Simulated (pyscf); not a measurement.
PySCF, gas phase, ωB97X-D3(BJ)/def2-SVP geometries.

Task: What is the homolytic dissociation enthalpy (298 K, ωB97M-D3(BJ)/def2-TZVP) of the C–C bond of H₃C–C(=O)–CH(CH₃)–CH=O, to H₃C–C•=O + H₃C–CH•–CH=O?

Result: C–C to H₃C–C•=O + H₃C–CH•–CH=O: 70.1 kcal/mol. The 7 functionals that were run give +63.0 (r²SCAN) to +71.1 kcal/mol (M06-2X). The radicals are drawn with the spin at the cut bond; how far it spreads was not checked. H₃C–C(=O)–CH(CH₃)–CH=O lies 7.2 kcal/mol over its isomer H₃C–C(=O)–CH₂–C(CH₃)=O, and others may lie lower still (electronic energy, ωB97M-D3(BJ)). Other isomers of H₃C–C•=O, H₃C–CH•–CH=O were not searched in full and may lie lower.
